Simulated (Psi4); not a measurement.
**C2F2 (SMILES FC#CF): M06-L/cc-pVTZ (sweep point 2)**

What is the vertical ionisation energy of C2F2 at M06-L/cc-pVTZ (sweep point 2)? 

The calculation is run with Psi4 1.11.

## Step 1: The structure to begin with

C2F2 has 4 atoms, charge 0, and is taken as a singlet. As SMILES, `FC#CF`. The coordinates come from a PBE0-D4/def2-TZVP relaxation.

Bond lengths: F1–C2 1.277 Å, C2–C3 1.184 Å, C3–F4 1.277 Å. Angles: F1–C2–C3 180.0°, C2–C3–F4 180.0°.

## Step 2: A single-point energy at M06-L/cc-pVTZ (sweep point 2)

The input, c2f2.inp:

```
memory 1600 MB

molecule mol {
  0 1
  F     -0.136400     0.128000     1.852800
  C     -0.033700     0.030200     0.583200
  C      0.061400    -0.060400    -0.593400
  F      0.164100    -0.158200    -1.863000
  symmetry c1
}

set globals {
  basis cc-pVTZ
  puream true
  scf_type pk
  dft_radial_points 99
  dft_spherical_points 590
}

e = energy('m06-l')
```

Run with:

```bash
$ psi4 -i c2f2.inp -o c2f2.out -n 1
```

c2f2.out:

```text
[...]
  Running in c1 symmetry.
[...]
  Nuclear repulsion =   95.510996951943397
[...]
  Multiplicity = 1
[...]
  Nalpha       = 15
  Nbeta        = 15
[...]
    Number of basis functions: 120
[...]
   @RKS iter   1:  -275.64740532191763   -8.55363e-02   5.04045e-03 DIIS/ADIIS
[...]
   @RKS iter   8:  -275.80717443335072   -8.58705e-09   1.23186e-07 DIIS
[...]
    Orbital Energies [Eh]
    ---------------------
    Doubly Occupied:
       1A    -24.582679     2A    -24.582679     3A    -10.140067
       4A    -10.137611     5A     -1.275493     6A     -1.274416
       7A     -0.741653     8A     -0.607185     9A     -0.573222
      10A     -0.483047    11A     -0.483047    12A     -0.461221
      13A     -0.461221    14A     -0.251990    15A     -0.251990
[...]
  @RKS Final Energy:  -275.80717443335072
   => Energetics <=
    Nuclear Repulsion Energy =             95.5109969519433974
    One-Electron Energy =                -569.5230231488317258
    Two-Electron Energy =                 229.9096397226740010
    DFT Exchange-Correlation Energy =     -31.7047879591363966
    Empirical Dispersion Energy =           0.0000000000000000
    VV10 Nonlocal Energy =                  0.0000000000000000
    Total Energy =                       -275.8071744333507240
[...]
 Multipole Moments:
 ------------------------------------------------------------------------------------
     Multipole            Electronic (a.u.)      Nuclear  (a.u.)        Total (a.u.)
 ------------------------------------------------------------------------------------
 L = 1.  Multiply by 2.5417464519 to convert [e a0] to [Debye]
 Dipole X            :          0.0000000            0.0000000            0.0000000
 Dipole Y            :         -0.0000000            0.0000000           -0.0000000
 Dipole Z            :          0.0000000           -0.0000000            0.0000000
 Magnitude           :                                                    0.0000000
[...]
```

It took 23 s on 1 thread of AMD EPYC 7B13 (Zen 3), shared host; peak memory 0.75 GiB.

## Step 3: The doublet cation, same level

The input, job.dat:

```
memory 1600 mb

molecule geom {
  1 2
  F     -0.136400     0.128000     1.852800
  C     -0.033700     0.030200     0.583200
  C      0.061400    -0.060400    -0.593400
  F      0.164100    -0.158200    -1.863000
  symmetry c1
}

set {
  reference            uks
  puream               true
  scf_type             pk
  dft_radial_points    99
  dft_spherical_points 590
  maxiter              150
}

energy('m06-l/cc-pVTZ')
```

Run with:

```bash
$ psi4 -i job.dat -o job.out -n 1
```

job.out:

```text
[...]
  Running in c1 symmetry.
[...]
  Nuclear repulsion =   95.510996951943397
[...]
  Multiplicity = 2
[...]
  Nalpha       = 15
  Nbeta        = 14
[...]
    Number of basis functions: 120
[...]
   @UKS iter   1:  -275.30142763488993    2.60441e-01   4.10575e-03 DIIS/ADIIS
[...]
   @UKS iter   8:  -275.40820755710405   -2.34946e-07   7.05367e-07 DIIS
[...]
   @S^2 Observed:                7.524675782E-01
[...]
    Orbital Energies [Eh]
    ---------------------
    Alpha Occupied:
       1A    -24.905551     2A    -24.905551     3A    -10.517506
       4A    -10.515020     5A     -1.584393     6A     -1.582985
       7A     -1.118974     8A     -0.911479     9A     -0.884803
      10A     -0.805305    11A     -0.787154    12A     -0.770159
      13A     -0.756501    14A     -0.610116    15A     -0.583399
    Alpha Virtual:
      16A     -0.305597    17A     -0.282886    18A     -0.255638
      19A     -0.200667    20A      0.028689    21A      0.053174
      22A      0.060723    23A      0.079925    24A      0.142922
      25A      0.150559    26A      0.197217    27A      0.234599
[...]
  @UKS Final Energy:  -275.40820755710405
   => Energetics <=
    Nuclear Repulsion Energy =             95.5109969519433974
    One-Electron Energy =                -559.8791899256734723
    Two-Electron Energy =                 220.2778678172621198
    DFT Exchange-Correlation Energy =     -31.3178824006361118
    Empirical Dispersion Energy =           0.0000000000000000
    VV10 Nonlocal Energy =                  0.0000000000000000
    Total Energy =                       -275.4082075571040491
[...]
 Multipole Moments:
 ------------------------------------------------------------------------------------
     Multipole            Electronic (a.u.)      Nuclear  (a.u.)        Total (a.u.)
 ------------------------------------------------------------------------------------
 L = 1.  Multiply by 2.5417464519 to convert [e a0] to [Debye]
 Dipole X            :         -0.0000000            0.0000000           -0.0000000
 Dipole Y            :         -0.0000000            0.0000000           -0.0000000
 Dipole Z            :         -0.0000000           -0.0000000           -0.0000000
 Magnitude           :                                                    0.0000000
[...]
```

Wall time 35 s (1 thread of AMD EPYC 7B13 (Zen 3), shared host); peak memory 0.75 GiB.

## Step 4: Summary of results

Level: M06-L/cc-pVTZ (sweep point 2).

```
                                          quantity          value
                        singlet C2F2: total energy  -275.80717 Eh
                       singlet C2F2: dipole moment         0.00 D
                         singlet C2F2: HOMO energy       -6.86 eV
                         singlet C2F2: LUMO energy        0.41 eV
                       singlet C2F2: HOMO–LUMO gap        7.26 eV
                      doublet cation: total energy  -275.40821 Eh
doublet cation: HOMO energy (highest over α and β)      -15.51 eV
 doublet cation: LUMO energy (lowest over α and β)      -14.63 eV
                              doublet cation: ⟨S²⟩          0.752
vertical ionisation energy (to the doublet cation)      10.856 eV
```

**Reading.** Removing an electron at fixed nuclei costs 10.86 eV (250 kcal/mol). The negative HOMO energy of the first species, 6.86 eV, lies 4.00 eV below that difference.
